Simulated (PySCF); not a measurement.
**CH₇PSi: NMR shifts at several levels of theory**

How much do the NMR shifts of CH₇PSi (`C[SiH2]P`) depend on the level of theory, and what does each level cost?

The runs use PySCF 2.14.0, with density-fitted response routines of our own; the level of theory stands in each step. All values are computed, except where a source is named. Atoms are numbered from 0 throughout.

### 1 The starting structure

10 atoms, charge 0, multiplicity 1; geometry from: GFN2-xTB. The atoms were then displaced at random by about 0.01 Å, so the start is not that level's minimum.

Bonds of the start (Å): C0–Si1 1.89, Si1–P2 2.23, C0–H3 1.09, C0–H4 1.07, C0–H5 1.06, Si1–H6 1.47, Si1–H7 1.47, P2–H8 1.36, P2–H9 1.39.

### 2 Optimising the geometry at PBE0-D3(BJ)/def2-SVP

What the job is given:

```
{"job": {"xc": "PBE0", "basis": "def2-SVP", "d3": "d3bj", "grid": 1, "shake": 0.01, "kind": "geom"}, "charge": 0, "multiplicity": 1}
C     -1.412510    -0.523700    -0.127940
Si     0.041310     0.686610    -0.116160
P      1.704540    -0.352220     0.945120
H     -2.286490    -0.009490    -0.528760
H     -1.663480    -0.856140     0.860110
H     -1.237010    -1.366280    -0.750020
H      0.400780     1.078070    -1.489320
H     -0.241940     1.908960     0.649550
H      2.062370    -1.167430    -0.085150
H      2.682870     0.580690     0.621510
```

Run with:

```console
$ OMP_NUM_THREADS=1 python probes_run.py task.json out
```

This one command runs all jobs of the session in turn.

The log of the run:

```text
step   0  E = -672.63481863  max force = 0.032245
step   1  E = -672.64007299  max force = 0.007853
step   2  E = -672.64048375  max force = 0.001684
step   3  E = -672.64051453  max force = 0.000303
step   4  E = -672.64052611  max force = 0.000528
step   5  E = -672.64053515  max force = 0.000579
step   6  E = -672.64054179  max force = 0.000418
optimisation converged
```

Wall time 14 s (1 thread of Arm Neoverse V1, shared host); peak memory 0.37 GiB.

The steps of the relaxation:

| step | energy from step 0 (eV) | largest force component (eV/Å) |
| --- | --- | --- |
| 0 | 0.0000 | 1.6581 |
| 1 | -0.1430 | 0.4038 |
| 2 | -0.1542 | 0.0866 |
| 3 | -0.1550 | 0.0156 |
| 4 | -0.1553 | 0.0272 |
| 5 | -0.1556 | 0.0298 |
| 6 | -0.1557 | 0.0215 |

Close pairs (by a distance rule), those that changed most:

| bond | before (Å) | after (Å) | change (Å) |
| --- | --- | --- | --- |
| P2–H8 | 1.362 | 1.430 | +0.068 |
| Si1–P2 | 2.230 | 2.271 | +0.041 |
| P2–H9 | 1.390 | 1.429 | +0.039 |
| C0–H5 | 1.062 | 1.101 | +0.039 |
| C0–H4 | 1.072 | 1.101 | +0.028 |
| Si1–H7 | 1.470 | 1.496 | +0.026 |
| Si1–H6 | 1.472 | 1.497 | +0.025 |
| C0–Si1 | 1.892 | 1.880 | -0.012 |

The end geometry stands in the next job.

| at the end point | value |
| --- | --- |
| point group (found at 0.08 Å tolerance) | C1 |
| rotational constants (GHz, main isotopes) | 13.738, 3.401, 2.930 |
| dipole moment (D) | 1.06 |

### 3 Nuclear shieldings: PBE0/pcSseg-2

What the job is given:

```
{"job": {"kind": "nmr", "xc": "PBE0", "basis": "pcSseg-2", "pop": false}, "charge": 0, "multiplicity": 1}
C     -1.563039    -0.454418    -0.201553
Si    -0.054606     0.665652    -0.148343
P      1.622601    -0.422733     0.929086
H     -2.424422     0.068473    -0.644900
H     -1.839776    -0.776078     0.814040
H     -1.359918    -1.352439    -0.804820
H      0.341764     1.074005    -1.533108
H     -0.344139     1.906819     0.635147
H      1.916514    -1.265641    -0.187985
H      2.616815     0.541882     0.577617
```

With the program's defaults for keys left out, this is: GIAO PBE0/pcSseg-2 NMR shielding, non-relativistic, gas phase.

The log of the run:

```text
coarse grid: 8680 points
cycle   1  E = -672.8781241423  dE = -1.697e-01  |g| = 3.225e-01  |ddm| = 2.092e+00
cycle   2  E = -672.8718412776  dE =  6.283e-03  |g| = 3.449e-01  |ddm| = 4.250e-01
cycle   3  E = -672.9028301652  dE = -3.099e-02  |g| = 3.303e-02  |ddm| = 2.330e-01
cycle   4  E = -672.9030854598  dE = -2.553e-04  |g| = 9.045e-03  |ddm| = 3.489e-02
cycle   5  E = -672.9031056820  dE = -2.022e-05  |g| = 3.044e-03  |ddm| = 1.239e-02
cycle   6  E = -672.9031078876  dE = -2.206e-06  |g| = 4.798e-04  |ddm| = 3.885e-03
final grid: 72664 points
cycle   7  E = -672.9114661562  dE = -4.279e-05  |g| = 4.770e-03  |ddm| = 2.214e-02
cycle   8  E = -672.9114636501  dE =  2.506e-06  |g| = 5.619e-03  |ddm| = 6.483e-03
cycle   9  E = -672.9114717552  dE = -8.105e-06  |g| = 2.721e-04  |ddm| = 3.667e-03
cycle  10  E = -672.9114717696  dE = -1.434e-08  |g| = 1.199e-04  |ddm| = 3.533e-04
cycle  11  E = -672.9114717733  dE = -3.669e-09  |g| = 2.361e-05  |ddm| = 1.338e-04
cycle  12  E = -672.9114717734  dE = -1.235e-10  |g| = 3.397e-06  |ddm| = 2.515e-05
converged SCF energy = -672.9114717734

GIAO shielding tensors (ppm)
atom      isotropic    diamagn.    paramagn.     s11        s22        s33       span
  0 C      189.889     246.339     -56.450    184.481    190.596    194.591     10.111
  1 Si     385.333     879.305    -493.972    352.531    380.022    423.445     70.914
  2 P      588.118     966.734    -378.616    529.388    570.840    664.127    134.739
  3 H       30.759      29.156       1.603     26.156     27.536     38.584     12.428
  4 H       30.973      30.023       0.950     26.570     28.827     37.521     10.951
  5 H       31.039      30.477       0.561     26.676     29.035     37.406     10.730
  6 H       26.561      29.625      -3.064     22.958     25.194     31.532      8.574
  7 H       26.934      29.350      -2.415     23.737     25.259     31.807      8.069
  8 H       29.661      30.039      -0.378     24.933     27.282     36.766     11.833
  9 H       29.485      29.320       0.165     24.815     26.328     37.312     12.496
```

It took 14 s on 1 thread of Arm Neoverse V1, shared host; peak memory 0.97 GiB.

The references, computed at this level on geometries of the same kind, shield at (ppm): 1H TMS 31.25, 13C TMS 184.1, 29Si TMS 341.3, 31P H3PO4 296.6. Their shielding less the atom's gives the shift. The references are single molecules in the gas phase, so shifts against H2O, NH3, PH3, H3PO4 or CFCl3 are not on the usual liquid scales and can be off by tens of ppm. Atoms listed in one row are averaged.

| atoms | environment | σ (ppm) | δ (ppm) |
| --- | --- | --- | --- |
| C0 | methyl carbon bonded to Si | 189.9 | -5.8 |
| H6, H7 | hydrogen on a silicon bonded to C, P | 26.75 | 4.50 |
| H8, H9 | hydrogen on a phosphorus bonded to Si | 29.57 | 1.67 |
| H3, H4, H5 | hydrogen on a methyl carbon bonded to Si | 30.92 | 0.32 |
| Si1 | silicon bonded to C, P, 2 H | 385.3 | -44.0 |
| P2 | phosphorus bonded to Si, 2 H | 588.1 | -291.6 |

### 4 NMR shieldings: mPW1PW91/pcSseg-2

The job, as its differences from that of step 3:

```diff
@@ -1,2 +1,2 @@
-{"job": {"kind": "nmr", "xc": "PBE0", "basis": "pcSseg-2", "pop": false}, "charge": 0, "multiplicity": 1}
+{"job": {"kind": "nmr", "xc": "mPW1PW91", "basis": "pcSseg-2", "pop": false}, "charge": 0, "multiplicity": 1}
 C     -1.563039    -0.454418    -0.201553
```

With the program's defaults for keys left out, this is: GIAO mPW1PW91/pcSseg-2 NMR shielding, non-relativistic, gas phase.

The log of the run:

```text
coarse grid: 8680 points
cycle   1  E = -673.2069362129  dE = -1.709e-01  |g| = 3.220e-01  |ddm| = 2.089e+00
cycle   2  E = -673.2010020954  dE =  5.934e-03  |g| = 3.449e-01  |ddm| = 4.284e-01
cycle   3  E = -673.2320508677  dE = -3.105e-02  |g| = 3.135e-02  |ddm| = 2.327e-01
cycle   4  E = -673.2322835776  dE = -2.327e-04  |g| = 9.376e-03  |ddm| = 3.497e-02
cycle   5  E = -673.2323057606  dE = -2.218e-05  |g| = 3.001e-03  |ddm| = 1.264e-02
cycle   6  E = -673.2323078537  dE = -2.093e-06  |g| = 4.862e-04  |ddm| = 3.810e-03
final grid: 72664 points
cycle   7  E = -673.2396281899  dE = -3.745e-05  |g| = 3.737e-03  |ddm| = 2.176e-02
cycle   8  E = -673.2396268214  dE =  1.368e-06  |g| = 4.347e-03  |ddm| = 5.052e-03
cycle   9  E = -673.2396316028  dE = -4.781e-06  |g| = 2.242e-04  |ddm| = 2.778e-03
cycle  10  E = -673.2396316125  dE = -9.611e-09  |g| = 1.134e-04  |ddm| = 3.125e-04
cycle  11  E = -673.2396316157  dE = -3.261e-09  |g| = 1.826e-05  |ddm| = 1.172e-04
cycle  12  E = -673.2396316158  dE = -7.913e-11  |g| = 2.893e-06  |ddm| = 1.888e-05
converged SCF energy = -673.2396316158

GIAO shielding tensors (ppm)
atom      isotropic    diamagn.    paramagn.     s11        s22        s33       span
  0 C      189.115     246.458     -57.343    183.746    189.878    193.720      9.975
  1 Si     383.188     879.468    -496.280    350.458    377.719    421.387     70.929
  2 P      583.621     966.911    -383.290    525.193    565.612    660.059    134.866
  3 H       30.810      29.140       1.670     26.249     27.605     38.577     12.328
  4 H       31.018      30.020       0.998     26.640     28.891     37.523     10.882
  5 H       31.085      30.478       0.607     26.750     29.095     37.410     10.660
  6 H       26.640      29.725      -3.085     23.056     25.273     31.589      8.533
  7 H       27.011      29.443      -2.432     23.832     25.340     31.861      8.029
  8 H       29.719      30.108      -0.389     25.015     27.364     36.778     11.764
  9 H       29.551      29.375       0.176     24.912     26.412     37.328     12.416
```

Run time: 14 s. Hardware: 1 thread of Arm Neoverse V1, shared host; peak memory 0.96 GiB.

In short: δ C0 -5.6, Si1 -43.2, P2 -288.7, H6 4.47, H8 1.66 ppm (means over like atoms).

### 5 Shielding tensors: WP04/pcSseg-2

The job, as its differences from that of step 4:

```diff
@@ -1,2 +1,2 @@
-{"job": {"kind": "nmr", "xc": "mPW1PW91", "basis": "pcSseg-2", "pop": false}, "charge": 0, "multiplicity": 1}
+{"job": {"kind": "nmr", "xc": "WP04", "basis": "pcSseg-2", "pop": false}, "charge": 0, "multiplicity": 1}
 C     -1.563039    -0.454418    -0.201553
```

Method: GIAO WP04/pcSseg-2 NMR shielding, non-relativistic, gas phase.

The log of the run:

```text
coarse grid: 8680 points
cycle   1  E = -681.2316224240  dE = -1.887e-01  |g| = 5.186e-01  |ddm| = 2.103e+00
cycle   2  E = -681.1926864323  dE =  3.894e-02  |g| = 6.173e-01  |ddm| = 7.591e-01
cycle   3  E = -681.2950594347  dE = -1.024e-01  |g| = 6.326e-02  |ddm| = 4.377e-01
cycle   4  E = -681.2960469615  dE = -9.875e-04  |g| = 1.746e-02  |ddm| = 6.847e-02
cycle   5  E = -681.2961154295  dE = -6.847e-05  |g| = 5.279e-03  |ddm| = 2.232e-02
cycle   6  E = -681.2961226212  dE = -7.192e-06  |g| = 1.209e-03  |ddm| = 6.945e-03
final grid: 72664 points
cycle   7  E = -681.3066001187  dE = -5.928e-05  |g| = 5.022e-03  |ddm| = 2.855e-02
cycle   8  E = -681.3065954078  dE =  4.711e-06  |g| = 6.425e-03  |ddm| = 6.785e-03
cycle   9  E = -681.3066059495  dE = -1.054e-05  |g| = 4.174e-04  |ddm| = 3.987e-03
cycle  10  E = -681.3066059827  dE = -3.316e-08  |g| = 1.633e-04  |ddm| = 5.079e-04
cycle  11  E = -681.3066059895  dE = -6.858e-09  |g| = 5.089e-05  |ddm| = 2.351e-04
cycle  12  E = -681.3066059902  dE = -6.894e-10  |g| = 5.858e-06  |ddm| = 5.549e-05
converged SCF energy = -681.3066059902

GIAO shielding tensors (ppm)
atom      isotropic    diamagn.    paramagn.     s11        s22        s33       span
  0 C      176.129     245.915     -69.786    171.618    176.822    179.948      8.330
  1 Si     362.531     881.662    -519.132    329.733    357.050    400.809     71.076
  2 P      528.673     969.812    -441.139    475.937    509.708    600.374    124.436
  3 H       31.144      29.543       1.601     27.115     28.170     38.147     11.032
  4 H       31.345      30.592       0.754     27.397     29.447     37.193      9.796
  5 H       31.410      31.110       0.299     27.512     29.607     37.111      9.599
  6 H       27.514      30.716      -3.202     24.166     26.173     32.205      8.039
  7 H       27.902      30.332      -2.430     24.936     26.288     32.483      7.547
  8 H       30.322      31.067      -0.745     25.973     28.290     36.701     10.727
  9 H       30.183      30.080       0.102     25.978     27.347     37.224     11.246
```

It took 14 s on 1 thread of Arm Neoverse V1, shared host; peak memory 0.96 GiB.

Key values: δ C0 -4.0, Si1 -34.5, P2 -240.9, H6 3.90, H8 1.36 ppm (means over like atoms).

### 6 Shielding tensors: B97-2/pcSseg-2

The job, as its differences from that of step 5:

```diff
@@ -1,2 +1,2 @@
-{"job": {"kind": "nmr", "xc": "WP04", "basis": "pcSseg-2", "pop": false}, "charge": 0, "multiplicity": 1}
+{"job": {"kind": "nmr", "xc": "B97-2", "basis": "pcSseg-2", "pop": false}, "charge": 0, "multiplicity": 1}
 C     -1.563039    -0.454418    -0.201553
```

With the program's defaults for keys left out, this is: GIAO B97-2/pcSseg-2 NMR shielding, non-relativistic, gas phase.

The log of the run:

```text
coarse grid: 8680 points
cycle   1  E = -673.2067627098  dE = -1.743e-01  |g| = 3.195e-01  |ddm| = 2.099e+00
cycle   2  E = -673.1986369551  dE =  8.126e-03  |g| = 3.586e-01  |ddm| = 4.497e-01
cycle   3  E = -673.2329049985  dE = -3.427e-02  |g| = 2.887e-02  |ddm| = 2.440e-01
cycle   4  E = -673.2331134209  dE = -2.084e-04  |g| = 1.091e-02  |ddm| = 3.809e-02
cycle   5  E = -673.2331451698  dE = -3.175e-05  |g| = 2.671e-03  |ddm| = 1.398e-02
cycle   6  E = -673.2331468190  dE = -1.649e-06  |g| = 6.111e-04  |ddm| = 3.632e-03
final grid: 72664 points
cycle   7  E = -673.2394731220  dE = -5.213e-05  |g| = 3.911e-03  |ddm| = 2.529e-02
cycle   8  E = -673.2394733939  dE = -2.719e-07  |g| = 2.166e-03  |ddm| = 2.951e-03
cycle   9  E = -673.2394742298  dE = -8.359e-07  |g| = 9.505e-04  |ddm| = 1.949e-03
cycle  10  E = -673.2394744570  dE = -2.272e-07  |g| = 7.844e-05  |ddm| = 6.127e-04
cycle  11  E = -673.2394744581  dE = -1.145e-09  |g| = 3.665e-05  |ddm| = 9.480e-05
cycle  12  E = -673.2394744585  dE = -3.572e-10  |g| = 5.218e-06  |ddm| = 4.116e-05
converged SCF energy = -673.2394744585

GIAO shielding tensors (ppm)
atom      isotropic    diamagn.    paramagn.     s11        s22        s33       span
  0 C      188.668     246.410     -57.741    183.459    189.386    193.160      9.701
  1 Si     389.553     879.677    -490.124    357.299    384.019    427.342     70.043
  2 P      584.370     967.186    -382.816    527.252    566.505    659.351    132.099
  3 H       30.868      29.153       1.715     26.376     27.696     38.533     12.156
  4 H       31.080      30.109       0.972     26.766     28.990     37.485     10.719
  5 H       31.148      30.585       0.563     26.877     29.189     37.377     10.500
  6 H       26.750      29.910      -3.160     23.197     25.394     31.660      8.463
  7 H       27.129      29.616      -2.487     23.981     25.470     31.935      7.954
  8 H       29.795      30.278      -0.483     25.135     27.478     36.772     11.638
  9 H       29.621      29.499       0.123     25.036     26.522     37.307     12.271
```

Run time: 14 s. Hardware: 1 thread of Arm Neoverse V1, shared host; peak memory 0.96 GiB.

This run: δ C0 -5.2, Si1 -42.0, P2 -281.2, H6 4.42, H8 1.65 ppm (means over like atoms).

### 7 Shielding tensors: BHandHLYP/pcSseg-2

The job, as its differences from that of step 6:

```diff
@@ -1,2 +1,2 @@
-{"job": {"kind": "nmr", "xc": "B97-2", "basis": "pcSseg-2", "pop": false}, "charge": 0, "multiplicity": 1}
+{"job": {"kind": "nmr", "xc": "BHandHLYP", "basis": "pcSseg-2", "pop": false}, "charge": 0, "multiplicity": 1}
 C     -1.563039    -0.454418    -0.201553
```

Method: GIAO BHandHLYP/pcSseg-2 NMR shielding, non-relativistic, gas phase.

The log of the run:

```text
coarse grid: 8680 points
cycle   1  E = -673.1594707050  dE = -1.743e-01  |g| = 2.612e-01  |ddm| = 2.055e+00
cycle   2  E = -673.1709253396  dE = -1.145e-02  |g| = 1.796e-01  |ddm| = 3.088e-01
cycle   3  E = -673.1788567719  dE = -7.931e-03  |g| = 3.112e-02  |ddm| = 1.336e-01
cycle   4  E = -673.1791370269  dE = -2.803e-04  |g| = 7.079e-03  |ddm| = 3.327e-02
cycle   5  E = -673.1791508334  dE = -1.381e-05  |g| = 2.367e-03  |ddm| = 8.784e-03
cycle   6  E = -673.1791522242  dE = -1.391e-06  |g| = 2.891e-04  |ddm| = 2.879e-03
final grid: 72664 points
cycle   7  E = -673.1848328734  dE = -1.395e-05  |g| = 1.886e-03  |ddm| = 1.259e-02
cycle   8  E = -673.1848331039  dE = -2.304e-07  |g| = 1.437e-03  |ddm| = 2.125e-03
cycle   9  E = -673.1848335954  dE = -4.915e-07  |g| = 1.557e-04  |ddm| = 9.129e-04
cycle  10  E = -673.1848336012  dE = -5.781e-09  |g| = 4.549e-05  |ddm| = 1.475e-04
cycle  11  E = -673.1848336016  dE = -4.084e-10  |g| = 6.871e-06  |ddm| = 4.857e-05
converged SCF energy = -673.1848336016

GIAO shielding tensors (ppm)
atom      isotropic    diamagn.    paramagn.     s11        s22        s33       span
  0 C      189.589     244.490     -54.901    184.349    190.553    193.863      9.514
  1 Si     386.948     877.721    -490.773    355.798    380.216    424.831     69.033
  2 P      576.734     966.085    -389.351    521.144    557.223    651.835    130.691
  3 H       30.960      29.491       1.469     26.473     27.726     38.680     12.207
  4 H       31.181      30.332       0.849     26.844     29.035     37.664     10.820
  5 H       31.249      30.795       0.453     26.961     29.229     37.556     10.595
  6 H       26.986      29.721      -2.735     23.432     25.595     31.932      8.500
  7 H       27.333      29.449      -2.116     24.167     25.624     32.208      8.041
  8 H       29.931      30.388      -0.457     25.282     27.620     36.892     11.610
  9 H       29.772      29.650       0.122     25.221     26.656     37.437     12.216
```

Run time: 13 s. Hardware: 1 thread of Arm Neoverse V1, shared host; peak memory 0.96 GiB.

This run: δ C0 -5.3, Si1 -41.2, P2 -273.1, H6 4.29, H8 1.60 ppm (means over like atoms).

### 8 Nuclear shieldings: CAM-B3LYP/pcSseg-2

The job, as its differences from that of step 7:

```diff
@@ -1,2 +1,2 @@
-{"job": {"kind": "nmr", "xc": "BHandHLYP", "basis": "pcSseg-2", "pop": false}, "charge": 0, "multiplicity": 1}
+{"job": {"kind": "nmr", "xc": "CAM-B3LYP", "basis": "pcSseg-2", "pop": false}, "charge": 0, "multiplicity": 1}
 C     -1.563039    -0.454418    -0.201553
```

Method: GIAO CAM-B3LYP/pcSseg-2 NMR shielding, non-relativistic, gas phase.

The log of the run:

```text
coarse grid: 8680 points
cycle   1  E = -673.1764458332  dE = -1.809e-01  |g| = 2.809e-01  |ddm| = 2.062e+00
cycle   2  E = -673.1851481597  dE = -8.702e-03  |g| = 2.223e-01  |ddm| = 3.266e-01
cycle   3  E = -673.1968341568  dE = -1.169e-02  |g| = 2.788e-02  |ddm| = 1.486e-01
cycle   4  E = -673.1970493552  dE = -2.152e-04  |g| = 8.313e-03  |ddm| = 3.282e-02
cycle   5  E = -673.1970689777  dE = -1.962e-05  |g| = 2.884e-03  |ddm| = 1.025e-02
cycle   6  E = -673.1970708786  dE = -1.901e-06  |g| = 3.346e-04  |ddm| = 3.529e-03
final grid: 72664 points
cycle   7  E = -673.2053127845  dE = -2.308e-05  |g| = 2.515e-03  |ddm| = 1.349e-02
cycle   8  E = -673.2053130305  dE = -2.461e-07  |g| = 2.052e-03  |ddm| = 2.619e-03
cycle   9  E = -673.2053139953  dE = -9.648e-07  |g| = 2.211e-04  |ddm| = 1.206e-03
cycle  10  E = -673.2053140062  dE = -1.082e-08  |g| = 6.465e-05  |ddm| = 1.916e-04
cycle  11  E = -673.2053140069  dE = -6.958e-10  |g| = 8.421e-06  |ddm| = 6.407e-05
converged SCF energy = -673.2053140069

GIAO shielding tensors (ppm)
atom      isotropic    diamagn.    paramagn.     s11        s22        s33       span
  0 C      188.450     244.159     -55.709    183.165    189.118    193.067      9.903
  1 Si     373.406     878.284    -504.878    340.035    367.080    413.103     73.068
  2 P      569.087     966.365    -397.278    510.613    552.563    644.086    133.472
  3 H       30.866      29.528       1.338     26.401     27.676     38.520     12.119
  4 H       31.076      30.234       0.841     26.782     28.971     37.474     10.692
  5 H       31.144      30.673       0.471     26.897     29.171     37.364     10.467
  6 H       26.771      29.467      -2.695     23.227     25.436     31.652      8.425
  7 H       27.115      29.202      -2.088     23.964     25.462     31.918      7.955
  8 H       29.803      30.125      -0.322     25.182     27.542     36.686     11.504
  9 H       29.635      29.434       0.201     25.099     26.573     37.235     12.136
```

It took 19 s on 1 thread of Arm Neoverse V1, shared host; peak memory 1 GiB.

In short: δ C0 -5.9, Si1 -44.5, P2 -285.4, H6 4.39, H8 1.62 ppm (means over like atoms).

### 9 NMR shieldings: wB97X-D/pcSseg-2

The job, as its differences from that of step 8:

```diff
@@ -1,2 +1,2 @@
-{"job": {"kind": "nmr", "xc": "CAM-B3LYP", "basis": "pcSseg-2", "pop": false}, "charge": 0, "multiplicity": 1}
+{"job": {"kind": "nmr", "xc": "wB97X-D", "basis": "pcSseg-2", "pop": false}, "charge": 0, "multiplicity": 1}
 C     -1.563039    -0.454418    -0.201553
```

With the program's defaults for keys left out, this is: GIAO wB97X-D/pcSseg-2 NMR shielding, non-relativistic, gas phase.

The log of the run:

```text
coarse grid: 8680 points
cycle   1  E = -673.1710966693  dE = -1.901e-01  |g| = 2.576e-01  |ddm| = 2.077e+00
cycle   2  E = -673.1830117240  dE = -1.192e-02  |g| = 1.684e-01  |ddm| = 2.950e-01
cycle   3  E = -673.1896144558  dE = -6.603e-03  |g| = 2.628e-02  |ddm| = 1.215e-01
cycle   4  E = -673.1898350768  dE = -2.206e-04  |g| = 7.287e-03  |ddm| = 3.494e-02
cycle   5  E = -673.1898549395  dE = -1.986e-05  |g| = 2.581e-03  |ddm| = 1.104e-02
cycle   6  E = -673.1898570487  dE = -2.109e-06  |g| = 4.995e-04  |ddm| = 4.340e-03
final grid: 72664 points
cycle   7  E = -673.2027970511  dE = -1.307e-04  |g| = 4.660e-03  |ddm| = 3.309e-02
cycle   8  E = -673.2027998543  dE = -2.803e-06  |g| = 3.196e-03  |ddm| = 6.348e-03
cycle   9  E = -673.2028019573  dE = -2.103e-06  |g| = 3.690e-04  |ddm| = 1.970e-03
cycle  10  E = -673.2028020056  dE = -4.831e-08  |g| = 1.589e-04  |ddm| = 5.462e-04
cycle  11  E = -673.2028020123  dE = -6.622e-09  |g| = 2.952e-05  |ddm| = 1.737e-04
cycle  12  E = -673.2028020129  dE = -6.289e-10  |g| = 8.302e-06  |ddm| = 8.201e-05
converged SCF energy = -673.2028020129

GIAO shielding tensors (ppm)
atom      isotropic    diamagn.    paramagn.     s11        s22        s33       span
  0 C      190.223     246.549     -56.326    184.791    191.059    194.818     10.028
  1 Si     385.218     879.071    -493.853    352.993    379.085    423.576     70.583
  2 P      583.284     966.933    -383.649    524.915    564.356    660.580    135.665
  3 H       30.908      29.313       1.595     26.375     27.664     38.686     12.311
  4 H       31.093      30.220       0.874     26.696     28.956     37.627     10.931
  5 H       31.161      30.692       0.469     26.821     29.153     37.510     10.689
  6 H       26.777      29.727      -2.951     23.207     25.398     31.725      8.518
  7 H       27.093      29.415      -2.322     23.911     25.405     31.964      8.053
  8 H       29.786      30.266      -0.479     25.074     27.437     36.848     11.774
  9 H       29.633      29.492       0.141     25.002     26.482     37.415     12.413
```

Wall time 19 s (1 thread of Arm Neoverse V1, shared host); peak memory 0.99 GiB.

This run: δ C0 -5.8, Si1 -44.5, P2 -290.2, H6 4.42, H8 1.65 ppm (means over like atoms).

(Part 1 of 2 ends here.)
